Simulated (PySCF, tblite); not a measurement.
**C2H4NOS radical: geometry, infrared bands and EPR parameters**

Wanted: the infrared bands and EPR parameters of C2H4NOS radical (`C[S@@](=O)C=[N]`), by calculation.

Programs: tblite 0.8.0 and PySCF 2.14.0, with density-fitted response routines of our own. Each step states its level of theory. These are calculated values for one molecule in the gas phase, unless marked as measured. Atoms count from 0, in the outputs and in this text.

## Step 1: The starting structure

9 atoms, charge 0, multiplicity 2; geometry from: force field or distance geometry start.

Bonds of the start (Å): C0–S1 1.81, S1–O2 1.51, S1–C3 1.80, C3–N4 1.46, C0–H5 1.09, C0–H6 1.09, C0–H7 1.10, C3–H8 1.11.

## Step 2: Relaxing the molecule with GFN2-xTB

The job: settings as JSON, then the geometry in Å.

```
{"job": {"kind": "relax", "xc": "GFN2-xTB", "basis": "xTB"}, "charge": 0, "multiplicity": 2}
C     -1.189400    -0.184600     0.105800
S      0.071500     0.985300    -0.446700
O      0.319000     1.948100     0.686400
C      1.441300    -0.172800    -0.299500
N      1.507500    -1.349200    -1.155400
H     -0.922400    -0.625700     1.062700
H     -1.330300    -0.959500    -0.649300
H     -2.131000     0.369200     0.227900
H      2.247500    -0.004900     0.442900
```

The run is started by

```bash
$ OMP_NUM_THREADS=1 python probes_run.py task.json out
```

This one command runs all jobs of the session in turn.

**Question.** This job is followed by: GFN2-xTB harmonic vibrations, gas phase; UKS B3LYP, pcH-1 on C H N O S, non-relativistic, mean-field spin-orbit, GIAO. Predict these results of the whole session: strongest single infrared mode (GFN2-xTB); zero-point energy (GFN2-xTB); g(iso) (B3LYP); ⟨S²⟩; largest a(iso); surface potential, least and greatest.

The runs gave:

```
                                 quantity                  value
strongest single infrared mode (GFN2-xTB)  1091 cm⁻¹, 194 km/mol
             zero-point energy (GFN2-xTB)          35.6 kcal/mol
                           g(iso) (B3LYP)                2.01134
                                     ⟨S²⟩     0.754 (exact 0.75)
                           largest a(iso)     1H on H6, 46.6 MHz
    surface potential, least and greatest     -1.46 V and 1.96 V
```

What this shows: Over 118 steps the energy fell by 2.212 eV; of the close pairs, S1–C3 changed most, 1.800 to 3.497 Å. No mode is imaginary among the 21: a minimum at this level. The strongest single mode, at 1091 cm⁻¹, moves mainly O2 and S1. Unscaled tight-binding wavenumbers are off by several per cent, some by more. Its intensities can rank the bands wrongly. The structure rearranged or came apart on optimisation; the results belong to the end geometry, not to the formula as drawn. The largest spin populations lie on S1 (0.55 e), O2 (0.43 e). The isotropic g lies 9.0 ppt above the free-electron value.

Wall time of the runs with 9 atoms in the input: PySCF, 56 s. They ran on one thread of Intel Xeon at 2.5 GHz. The hosts were shared with other jobs.
